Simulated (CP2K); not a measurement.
# N2H4 (hydrazine): BLYP-D3(BJ)/DZVP-MOLOPT-SR-GTH (core potential)

What is the vertical ionisation energy of N2H4 (hydrazine) at BLYP-D3(BJ)/DZVP-MOLOPT-SR-GTH (core potential)? 

The results are computed with CP2K 2026.2.

1 further run of the same task is left out (set aside as unsound or not needed).

## Step 1: The system as given

The species is N2H4 (6 atoms), meant as a singlet with charge 0. As SMILES, `NN`. The shape is that of a PBE0-D4/def2-TZVP optimisation. This is one conformer, not always the lowest.

Bond lengths: N1–N2 1.415 Å, N1–H3 1.014 Å, N1–H4 1.011 Å, N2–H5 1.014 Å, N2–H6 1.011 Å. Angles: N1–N2–H5 112.7°, N1–N2–H6 108.2°, N2–N1–H3 112.7°, N2–N1–H4 108.2°, H5–N2–H6 108.3°, H3–N1–H4 108.3°.

## Step 2: A single-point energy at BLYP-D3(BJ)/DZVP-MOLOPT-SR-GTH (core potential)

Input file job.inp:

```
&FORCE_EVAL
 METHOD QUICKSTEP
 &DFT
  BASIS_SET_FILE_NAME BASIS_MOLOPT
  POTENTIAL_FILE_NAME GTH_POTENTIALS
  &QS
   METHOD GPW
   EPS_DEFAULT 1.0E-10
  &END QS
  &MGRID
   CUTOFF 400
   REL_CUTOFF 50
   NGRIDS 4
  &END MGRID
  &POISSON
   PERIODIC NONE
   POISSON_SOLVER MULTIPOLE
  &END POISSON
  &SCF
   SCF_GUESS ATOMIC
   EPS_SCF 1.0E-06
   MAX_SCF 40
   &OT
    MINIMIZER DIIS
    PRECONDITIONER FULL_ALL
   &END OT
   &OUTER_SCF
    EPS_SCF 1.0E-06
    MAX_SCF 8
   &END OUTER_SCF
  &END SCF
  &XC
   &XC_FUNCTIONAL BLYP
   &END XC_FUNCTIONAL
   &VDW_POTENTIAL
    POTENTIAL_TYPE PAIR_POTENTIAL
    &PAIR_POTENTIAL
     TYPE DFTD3(BJ)
     PARAMETER_FILE_NAME dftd3.dat
     REFERENCE_FUNCTIONAL BLYP
     R_CUTOFF 15
    &END PAIR_POTENTIAL
   &END VDW_POTENTIAL
  &END XC
  &PRINT
   &MOMENTS
    PERIODIC F
    REFERENCE COM
    MAX_MOMENT 1
   &END MOMENTS
   &MO_CUBES
    NLUMO 5
    NHOMO -1
    WRITE_CUBE F
   &END MO_CUBES
   &HIRSHFELD OFF
   &END HIRSHFELD
  &END PRINT
 &END DFT
 &SUBSYS
  &CELL
   ABC 8.5 9.5 8.6
   PERIODIC NONE
  &END CELL
  &COORD
   N     -0.135100    -0.701700     0.195900
   N      0.447300     0.583800     0.089900
   H     -1.076200    -0.737600    -0.180500
   H      0.438700    -1.352200    -0.322700
   H      0.103900     1.104700    -0.709700
   H      0.221500     1.102900     0.927100
  &END COORD
  &TOPOLOGY
   &CENTER_COORDINATES
   &END CENTER_COORDINATES
  &END TOPOLOGY
  &KIND N
   BASIS_SET DZVP-MOLOPT-SR-GTH-q5
   POTENTIAL GTH-BLYP-q5
  &END KIND
  &KIND H
   BASIS_SET DZVP-MOLOPT-SR-GTH-q1
   POTENTIAL GTH-BLYP-q1
  &END KIND
 &END SUBSYS
&END FORCE_EVAL

&GLOBAL
 PROJECT job
 RUN_TYPE ENERGY
 PRINT_LEVEL MEDIUM
&END GLOBAL
```

Launch:

```
$ OMP_NUM_THREADS=1 cp2k.psmp -i job.inp > job.out 2>&1
```

Standard output:

```text
CP2K| version string:                                       CP2K version 2026.2
[...]
 GLOBAL| Method name                                                        CP2K
[...]
 GLOBAL| Run type                                                         ENERGY
[...]
 DFT| Spin restricted Kohn-Sham (RKS) calculation                            RKS
 DFT| Multiplicity                                                             1
[...]
 DFT| Charge                                                                   0
[...]
 FUNCTIONAL| BECKE88:
 FUNCTIONAL| LYP:
[...]
 QS| Method:                                                                 GPW
[...]
 QS| Density cutoff [a.u.]:                                                200.0
[...]
 QS| Relative density cutoff [a.u.]:                                        25.0
[...]
                             - Atoms:                                          6
[...]
                             - Spherical basis functions:                     46
[...]
 Number of electrons:                                                         14
[...]
     1 OT DIIS     0.15E+00    0.7     0.18272433       -21.3488722193 -2.13E+01
[...]
    14 OT DIIS     0.15E+00    0.7     0.00000041       -22.1976862300 -5.40E-11
  *** SCF run converged in    14 steps ***
[...]
  Overlap energy of the core charge distribution:               0.00000035009423
  Self energy of the core charge distribution:                -55.50470460860183
  Core Hamiltonian energy:                                     16.86082640152365
  Hartree energy:                                              22.94831174773001
  Exchange-correlation energy:                                 -6.49793209163540
  Dispersion energy:                                           -0.00418802912094
  Total energy:                                               -22.19768623001028
[...]
                     Mulliken Population Analysis
 #  Atom  Element  Kind  Atomic population                           Net charge
       1     N        1          5.209651                             -0.209651
       2     N        1          5.209471                             -0.209471
       3     H        2          0.900236                              0.099764
       4     H        2          0.890143                              0.109857
       5     H        2          0.900525                              0.099475
       6     H        2          0.889974                              0.110026
 # Total charge                             14.000000                  0.000000
[...]
  Dipole moment [Debye]
    X= -0.1364921E+01 Y=  0.5132753E+00 Z= -0.1246968E+01  Total=      1.9186947
[...]
 HOMO - LUMO gap [eV] :    7.807323
 ENERGY| Total FORCE_EVAL ( QS ) energy [hartree]            -22.197686230010277
[...]
```

Wall time 11 s (1 thread of Arm Neoverse V1, shared host); peak memory 0.64 GiB.

## Step 3: The doublet cation

Input file molecule.xyz:

```xyz
6

N     -0.135100    -0.701700     0.195900
N      0.447300     0.583800     0.089900
H     -1.076200    -0.737600    -0.180500
H      0.438700    -1.352200    -0.322700
H      0.103900     1.104700    -0.709700
H      0.221500     1.102900     0.927100
```

Input file mol.inp:

```
&GLOBAL
  PROJECT mol
  RUN_TYPE ENERGY
  PRINT_LEVEL MEDIUM
&END GLOBAL
&FORCE_EVAL
  METHOD Quickstep
  &DFT
    BASIS_SET_FILE_NAME BASIS_MOLOPT
    POTENTIAL_FILE_NAME GTH_POTENTIALS
    CHARGE 1
    MULTIPLICITY 2
    LSD T
    # Quickstep
    &QS
      METHOD GPW
      EPS_DEFAULT 1.0E-10
    &END QS
    # real-space grids
    &MGRID
      CUTOFF 400
      REL_CUTOFF 50
      NGRIDS 4
    &END MGRID
    &POISSON
      PERIODIC NONE
      POISSON_SOLVER MULTIPOLE
    &END POISSON
    &SCF
      SCF_GUESS ATOMIC
      EPS_SCF 1.0E-06
      MAX_SCF 50
      &OT ON
        MINIMIZER CG
        PRECONDITIONER FULL_ALL
      &END OT
      &OUTER_SCF
        EPS_SCF 1.0E-06
        MAX_SCF 5
      &END OUTER_SCF
    &END SCF
    &XC
      &XC_FUNCTIONAL BLYP
      &END XC_FUNCTIONAL
      &VDW_POTENTIAL
        POTENTIAL_TYPE PAIR_POTENTIAL
        &PAIR_POTENTIAL
          TYPE DFTD3(BJ)
          PARAMETER_FILE_NAME dftd3.dat
          REFERENCE_FUNCTIONAL BLYP
          R_CUTOFF 15
        &END PAIR_POTENTIAL
      &END VDW_POTENTIAL
    &END XC
    &PRINT
      &MOMENTS
        PERIODIC F
        REFERENCE COM
        MAX_MOMENT 1
      &END MOMENTS
      &MO_CUBES
        NLUMO 5
        NHOMO -1
        WRITE_CUBE F
      &END MO_CUBES
      &HIRSHFELD OFF
      &END HIRSHFELD
    &END PRINT
  &END DFT
  &SUBSYS
    # box in angstrom
    &CELL
      ABC [angstrom] 8.5 9.5 8.6
      PERIODIC NONE
    &END CELL
    &TOPOLOGY
      COORD_FILE_NAME molecule.xyz
      COORD_FILE_FORMAT XYZ
      &CENTER_COORDINATES
      &END CENTER_COORDINATES
    &END TOPOLOGY
    &KIND N
      BASIS_SET DZVP-MOLOPT-SR-GTH-q5
      POTENTIAL GTH-BLYP-q5
    &END KIND
    &KIND H
      BASIS_SET DZVP-MOLOPT-SR-GTH-q1
      POTENTIAL GTH-BLYP-q1
    &END KIND
  &END SUBSYS
&END FORCE_EVAL
```

Launch:

```
$ OMP_NUM_THREADS=1 cp2k.psmp mol.inp > mol.out
```

Standard output, shortened:

```text
CP2K| version string:                                       CP2K version 2026.2
[...]
 GLOBAL| Method name                                                        CP2K
[...]
 GLOBAL| Run type                                                         ENERGY
[...]
 DFT| Spin unrestricted (spin-polarized) Kohn-Sham calculation               UKS
 DFT| Multiplicity                                                             2
[...]
 DFT| Charge                                                                   1
[...]
 FUNCTIONAL| BECKE88:
 FUNCTIONAL| LYP:
[...]
 QS| Method:                                                                 GPW
[...]
 QS| Density cutoff [a.u.]:                                                200.0
[...]
 QS| Relative density cutoff [a.u.]:                                        25.0
[...]
                             - Atoms:                                          6
[...]
                             - Spherical basis functions:                     46
[...]
 Number of electrons:                                                          7
[...]
     1 OT CG       0.15E+00    1.3     0.13168427       -20.6128153488 -2.06E+01
[...]
    30 OT CG       0.16E+00    1.3     0.00000055       -21.8418615655 -6.63E-11
  *** SCF run converged in    30 steps ***
[...]
  Overlap energy of the core charge distribution:               0.00000035009423
  Self energy of the core charge distribution:                -55.50470460860183
  Core Hamiltonian energy:                                     16.50706094686504
  Hartree energy:                                              23.31336675828538
  Exchange-correlation energy:                                 -6.15339698299040
  Dispersion energy:                                           -0.00418802912094
  Total energy:                                               -21.84186156546852
[...]
                     Mulliken Population Analysis
 #  Atom  Element  Kind  Atomic population (alpha,beta) Net charge  Spin moment
       1     N        1         2.657250     2.201795     0.140955     0.455456
       2     N        1         2.657795     2.200620     0.141586     0.457175
       3     H        2         0.434550     0.384134     0.181317     0.050416
[...]
  Dipole moment [Debye]
    X= -0.1399023E+01 Y=  0.5308421E+00 Z= -0.1280741E+01  Total=      1.9696083
[...]
 HOMO - LUMO gap [eV] :    0.082846
 ENERGY| Total FORCE_EVAL ( QS ) energy [hartree]            -21.841861565468516
[...]
```

Run time: 64 s. Hardware: 1 thread of Arm Neoverse V1, shared host; peak memory 0.8 GiB.

## Step 4: Summary of results

Level: BLYP-D3(BJ)/DZVP-MOLOPT-SR-GTH (core potential).

| quantity | value |
| --- | --- |
| singlet N2H4: total energy | -22.19769 Eh |
| singlet N2H4: dipole moment | 1.92 D |
| singlet N2H4: HOMO energy | -5.46 eV |
| singlet N2H4: LUMO energy | 2.35 eV |
| singlet N2H4: HOMO–LUMO gap | 7.81 eV |
| singlet N2H4: dispersion energy | -11.00 kJ/mol |
| doublet cation: total energy | -21.84186 Eh |
| doublet cation: HOMO energy (highest over α and β) | -13.94 eV |
| doublet cation: LUMO energy (lowest over α and β) | -13.86 eV |
| doublet cation: dispersion energy | -11.00 kJ/mol |
| doublet cation: ⟨S²⟩ | 0.754 |
| vertical ionisation energy (to the doublet cation) | 9.682 eV |

Removing an electron at fixed nuclei costs 9.68 eV (934 kJ/mol). −ε(HOMO) before ionisation, 5.46 eV, is 4.22 eV below this ionisation energy.
